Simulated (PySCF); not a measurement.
Numbering as in the mapped SMILES `[F:1][C@@H:2]1[CH2:3][C@@H:4]2[CH2:5][C@H:6]12` (H(Xn): hydrogen on atom n). Ha(C5) is cis to C2 on the ring; Ha(C3) is cis to F1 on the ring; Hb(C5) is trans to C2 on the ring; Hb(C3) is trans to F1 on the ring.

Geometry: PBE0-D3(BJ)/def2-SVP; GIAO shifts from PySCF 2.14.0 with density-fitted response routines, gas phase, non-relativistic, averaged over equivalent atoms.

At KT3/pcSseg-1 (137 basis functions, 16 s wall time on 1 thread of an Arm Neoverse V1, shared host):
```
 atoms  δ (ppm)
    F1   -194.6
    C2     83.3
    C3     36.5
    C6     22.2
    C5     12.4
    C4      9.0
 H(C2)     4.88
Hb(C3)     2.31
 H(C6)     1.84
Ha(C3)     1.50
 H(C4)     1.30
Ha(C5)     0.85
Hb(C5)     0.61
```

Scale: 19F (σref 149.45) against CFCl3; 13C (σref 182.31), 1H (σref 31.32) against TMS (reference shieldings calculated alike).

Q: What do these become at PBE0/pcSseg-2?

A: 
| atoms | δ at PBE0/pcSseg-2 | change |
| --- | --- | --- |
| F1 | -189.6 | +5.0 |
| C2 | 85.1 | +1.8 |
| C3 | 35.0 | -1.5 |
| C6 | 21.3 | -0.9 |
| C5 | 12.7 | +0.3 |
| C4 | 7.6 | -1.4 |
| H(C2) | 4.84 | -0.04 |
| Hb(C3) | 2.25 | -0.06 |
| H(C6) | 1.86 | +0.02 |
| Ha(C3) | 1.36 | -0.14 |
| H(C4) | 1.36 | +0.06 |
| Ha(C5) | 0.97 | +0.12 |
| Hb(C5) | 0.65 | +0.04 |

References, each an isolated molecule treated in the same way: 19F (σref 175.81) vs CFCl3; 13C (σref 184.13), 1H (σref 31.25) vs TMS.

The largest change is at F1 (fluorine on an sp3 carbon). Cost: 314 basis functions, 35 s wall time on 1 thread of an Arm Neoverse V2, shared host. The order of the carbon signals is the same at both levels.

Unscaled 19F shifts against computed CFCl3 carry errors that often reach 10 to 50 ppm.
